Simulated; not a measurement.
CH5N, charge -1, doublet, at the geometry of the source list (a state made from the parent by changing its charge; the spin is typed, not shown lowest) (a gas-phase anion, which may not be bound at this level); the program with MP2/def2-SVPD.

The program was given this input:
Input:
```yaml
crystal:
  periodic: [false, false, false]
  atoms:
    - {symbol: C, position_ang: [-0.56500000, 0.09650000, -0.01810000]}
    - {symbol: N, position_ang: [0.84900000, -0.09110000, -0.30040000]}
    - {symbol: H, position_ang: [-1.13450000, -0.61880000, -0.61070000]}
    - {symbol: H, position_ang: [-0.84960000, 1.10190000, -0.32720000]}
    - {symbol: H, position_ang: [-0.83900000, -0.03220000, 1.03900000]}
    - {symbol: H, position_ang: [1.13770000, -1.02450000, -0.02250000]}
    - {symbol: H, position_ang: [1.40140000, 0.56820000, 0.23990000]}
basis:
  gaussian:
    orbitals: def2-SVPD
total_charge: -1
magnetization: {spin_polarized: true, initial_magnetization: 1}
correlation: {method: mp2}
```

### Question
What does the program print? Leave out banner, timings and long lists.

### Answer

```
Functional definition: HF
791 factors; integrals over basis functions are off by at most 1.1e-3 eV
mean field evaluation 1: about -2584.7928 eV, gradient 1.5e1 eV
mean field evaluation 2: about -2584.8159 eV, gradient 1.5e1 eV
mean field evaluation 4: about -2586.3988 eV, gradient 2.0e0 eV
mean field evaluation 8: about -2586.4365 eV, gradient 2.4e-1 eV
mean field evaluation 16: about -2585.9377 eV, gradient 2.3e0 eV
a density is far from that of the atoms, so the factors are made again for it
807 factors; integrals over basis functions are off by at most 9.5e-4 eV
mean field evaluation 32: about -2586.4329 eV, gradient 4.8e-1 eV
mean field -2586.43915363 eV, -95.0498857446 hartree, gradient 1.4e-6 eV, S^2 0.751215; 3 other end points of the search recorded, 0 dependent functions left out
2 core orbitals not correlated
reference -2586.43915363 eV, -95.0498857446 hartree; 8, 7 occupied and 70, 71 virtual orbitals, 807 factors
second order -9.77491116 eV of doubles, -0.00000000 eV of singles
Total energy: -2596.21406479 eV, -95.4091071039 hartree
```
